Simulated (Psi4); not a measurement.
# SiH2O2 (SMILES O[Si]O): PBE/def2-SVP (Cholesky decomposition, cholesky tolerance 1e-05, sweep point 7)

What is the vertical electron affinity of SiH2O2 at PBE/def2-SVP (Cholesky decomposition, cholesky tolerance 1e-05, sweep point 7)? The job is set up through a Python script.

The calculation is run with Psi4 1.11.

### Step 1. The system as given

SiH2O2 has 5 atoms, charge 0, and is taken as a singlet. As SMILES, `O[Si]O`. The shape is that of a PBE0-D4/def2-TZVP optimisation. This is one conformer, not always the lowest.

Bond lengths: O1–Si2 1.642 Å, Si2–O3 1.663 Å, O1–H4 0.964 Å, O3–H5 0.960 Å. Angles: O1–Si2–O3 99.4°, Si2–O1–H4 117.5°, Si2–O3–H5 116.1°.

### Step 2. The energy at PBE/def2-SVP (Cholesky decomposition, cholesky tolerance 1e-05, sweep point 7)

File h2o2si.py:

```python
import psi4

psi4.set_memory('1600 MB')
psi4.set_num_threads(1)
psi4.set_output_file('run.log', False)

m = psi4.geometry("""
0 1
O     -1.443200    -0.105600    -0.275000
Si    -0.212000    -0.791300     0.567700
O      1.036000     0.187500     0.068600
H     -1.231900     0.648900    -0.836100
H      1.901100    -0.013100     0.433400
symmetry c1
""")

options = {'basis': 'def2-SVP', 'reference': 'rks', 'puream': True, 'scf_type': 'cd', 'dft_radial_points': 99, 'dft_spherical_points': 590, 'cholesky_tolerance': 1e-05}
psi4.set_options(options)

result = psi4.energy('pbe')
print(f'total energy {result:.8f} hartree = {result * 27.211386:.5f} eV')
for k, v in sorted(psi4.core.scalar_variables().items()):
    print(f'{k:45s} {v:18.10f}')
```

Launch:

```console
python h2o2si.py
```

run.log, cut to the lines that bear on the results:

```text
[...]
  Running in c1 symmetry.
[...]
  Nuclear repulsion =  103.646253627355790
[...]
  Multiplicity = 1
[...]
  Nalpha       = 16
  Nbeta        = 16
[...]
    Number of basis functions: 56
[...]
   @RKS iter   1:  -440.32020717342942   -8.46752e-02   1.73565e-02 ADIIS/DIIS
[...]
   @RKS iter   9:  -440.68082973800125   -2.17926e-08   6.02356e-07 DIIS
[...]
    Orbital Energies [Eh]
    ---------------------
    Doubly Occupied:
       1A    -65.420493     2A    -18.766064     3A    -18.760512
       4A     -5.070531     5A     -3.487926     6A     -3.485716
       7A     -3.481212     8A     -0.919064     9A     -0.892360
      10A     -0.508841    11A     -0.467350    12A     -0.344015
      13A     -0.320428    14A     -0.305999    15A     -0.277512
      16A     -0.210507
[...]
  @RKS Final Energy:  -440.68082973800125
   => Energetics <=
    Nuclear Repulsion Energy =            103.6462536273557902
    One-Electron Energy =                -815.8035457260889416
    Two-Electron Energy =                 310.0356704014789671
    DFT Exchange-Correlation Energy =     -38.5592080407470874
    Empirical Dispersion Energy =           0.0000000000000000
    VV10 Nonlocal Energy =                  0.0000000000000000
    Total Energy =                       -440.6808297380012505
[...]
 Multipole Moments:
 ------------------------------------------------------------------------------------
     Multipole            Electronic (a.u.)      Nuclear  (a.u.)        Total (a.u.)
 ------------------------------------------------------------------------------------
 L = 1.  Multiply by 2.5417464519 to convert [e a0] to [Debye]
 Dipole X            :         -0.2955894            0.9827718            0.6871824
 Dipole Y            :         -0.8281456            1.2000747            0.3719292
 Dipole Z            :          0.6004158           -0.7406014           -0.1401857
 Magnitude           :                                                    0.7938533
[...]
```

On the terminal:

```text
total energy -440.68082974 hartree = -11991.53616 eV
CURRENT ENERGY                                   -440.6808297380
CURRENT REFERENCE ENERGY                         -440.6808297380
DD SOLVATION ENERGY                                 0.0000000000
DFT FUNCTIONAL TOTAL ENERGY                      -440.6808297380
DFT TOTAL ENERGY                                 -440.6808297380
DFT VV10 ENERGY                                     0.0000000000
DFT XC ENERGY                                     -38.5592080407
GRID ELECTRONS ALPHA                               16.0000002075
GRID ELECTRONS BETA                                16.0000002075
GRID ELECTRONS TOTAL                               32.0000004149
NUCLEAR REPULSION ENERGY                          103.6462536274
ONE-ELECTRON ENERGY                              -815.8035457261
PCM POLARIZATION ENERGY                             0.0000000000
PE ENERGY                                           0.0000000000
SCF ITERATION ENERGY                             -440.6808297380
SCF ITERATIONS                                      9.0000000000
SCF TOTAL ENERGY                                 -440.6808297380
TWO-ELECTRON ENERGY                               310.0356704015
XC GRID RADIAL POINTS                              99.0000000000
XC GRID SPHERICAL POINTS                          590.0000000000
XC GRID TOTAL POINTS                           279430.0000000000
```

It took 15 s on 1 thread of Intel Xeon at 2.50GHz (Skylake/Cascade Lake), shared host; peak memory 0.61 GiB.

### Step 3. The doublet anion at the same level

File job.py:

```python
import psi4

psi4.set_memory('1600 MB')
psi4.set_num_threads(1)
psi4.core.set_output_file('h2o2si.out', False)

molecule = psi4.geometry("""
-1 2
O     -1.443200    -0.105600    -0.275000
Si    -0.212000    -0.791300     0.567700
O      1.036000     0.187500     0.068600
H     -1.231900     0.648900    -0.836100
H      1.901100    -0.013100     0.433400
symmetry c1
""")

options = {'basis': 'def2-SVP', 'reference': 'uks', 'puream': True, 'scf_type': 'cd', 'dft_radial_points': 99, 'dft_spherical_points': 590, 'cholesky_tolerance': 1e-05, 'maxiter': 100}
psi4.set_options(options)

e_tot = psi4.energy("pbe", molecule=molecule)
print('E =', round(e_tot, 9))
```

Launch:

```console
python job.py
```

h2o2si.out, cut to the lines that bear on the results:

```text
[...]
  Running in c1 symmetry.
[...]
  Nuclear repulsion =  103.646253627355790
[...]
  Multiplicity = 2
[...]
  Nalpha       = 17
  Nbeta        = 16
[...]
    Number of basis functions: 56
[...]
   @UKS iter   1:  -440.17129610343028    6.42358e-02   1.87542e-02 DIIS/ADIIS
[...]
   @UKS iter  10:  -440.62461293888066   -7.75879e-09   5.86417e-07 DIIS
[...]
   @S^2 Observed:                7.535812782E-01
[...]
    Orbital Energies [Eh]
    ---------------------
    Alpha Occupied:
       1A    -65.134883     2A    -18.513263     3A    -18.506471
       4A     -4.785105     5A     -3.201962     6A     -3.199184
       7A     -3.197977     8A     -0.672445     9A     -0.647388
      10A     -0.263124    11A     -0.225076    12A     -0.101412
      13A     -0.075568    14A     -0.065598    15A     -0.032612
      16A      0.036380    17A      0.174161
    Alpha Virtual:
      18A      0.219513    19A      0.231667    20A      0.295703
      21A      0.323482    22A      0.411755    23A      0.601902
      24A      0.614437    25A      0.663994    26A      0.711080
[...]
  @UKS Final Energy:  -440.62461293888066
   => Energetics <=
    Nuclear Repulsion Energy =            103.6462536273557902
    One-Electron Energy =                -824.0119421627750853
    Two-Electron Energy =                 318.5879829210300613
    DFT Exchange-Correlation Energy =     -38.8469073244914611
    Empirical Dispersion Energy =           0.0000000000000000
    VV10 Nonlocal Energy =                  0.0000000000000000
    Total Energy =                       -440.6246129388806594
[...]
 Multipole Moments:
 ------------------------------------------------------------------------------------
     Multipole            Electronic (a.u.)      Nuclear  (a.u.)        Total (a.u.)
 ------------------------------------------------------------------------------------
 L = 1.  Multiply by 2.5417464519 to convert [e a0] to [Debye]
 Dipole X            :         -0.3480662            0.9827718            0.6347056
 Dipole Y            :         -0.1520651            1.2000747            1.0480096
 Dipole Z            :          0.0417742           -0.7406014           -0.6988273
 Magnitude           :                                                    1.4105088
[...]
```

The script printed:

```text
E = -440.624612939
```

Wall time 22 s (1 thread of Intel Xeon at 2.50GHz (Skylake/Cascade Lake), shared host); peak memory 0.61 GiB.

### Step 4. Outcome

At PBE/def2-SVP (Cholesky decomposition, cholesky tolerance 1e-05, sweep point 7):

```
                                         quantity          value
                     singlet SiH2O2: total energy  -440.68083 Eh
                    singlet SiH2O2: dipole moment         2.02 D
                      singlet SiH2O2: HOMO energy       -5.73 eV
                      singlet SiH2O2: LUMO energy       -1.63 eV
                    singlet SiH2O2: HOMO–LUMO gap        4.10 eV
                      doublet anion: total energy  -440.62461 Eh
doublet anion: HOMO energy (highest over α and β)        4.74 eV
 doublet anion: LUMO energy (lowest over α and β)        5.97 eV
                              doublet anion: ⟨S²⟩          0.754
vertical electron affinity (to the doublet anion)      -1.530 eV
```

In words: The anion lies 1.53 eV (35 kcal/mol) above the neutral: the electron isn't bound at this level, and such a value depends on the basis. Without diffuse functions anions come out too high. The HOMO (doublet anion) lies at positive energy, 4.74 eV, as semi-local functionals often give for anions; only total energies tell whether the electron is bound.
